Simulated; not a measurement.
Results of LDA (plane waves, PAW) for wurtzite ZnSe (metastable phase).

Run with plane-wave cutoff 520 eV, 12×12×6 k mesh (along the axes of the cell as run), Fermi–Dirac smearing 0.01 eV, scalar-relativistic PAW data made under PBE.

Shape and atoms are relaxed at each volume.

The direct gap at Γ against volume; x = 100 ln(V/21.580 Å³). One gap is withheld.

```json
[
 {"V (Å³/atom)": "20.717", "x": "-4.08", "gap (eV)": "?"},
 {"V (Å³/atom)": "21.148", "x": "-2.02", "gap (eV)": "1.379"},
 {"V (Å³/atom)": "21.580", "x": "0.00", "gap (eV)": "1.293"},
 {"V (Å³/atom)": "22.012", "x": "1.98", "gap (eV)": "1.211"},
 {"V (Å³/atom)": "22.443", "x": "3.92", "gap (eV)": "1.132"}
]
```

### Question
Fit a straight line to the rows shown, give the volume deformation potential and predict the withheld gap.

### Answer
Means of the 4 rows: x̄ = 0.970, ȳ = 1.2537 eV. Σ(x − x̄)(y − ȳ) = -0.8149 and Σ(x − x̄)² = 19.604, so the slope is -0.0416 eV per unit of x, and dE_g/d ln V = -4.2 eV. At x = -4.08: 1.2537 + (-0.0416) × (-4.08 − (0.970)) = 1.464 eV. The run gives 1.465 eV, 0.001 eV above the line.

Spin–orbit coupling is not included.
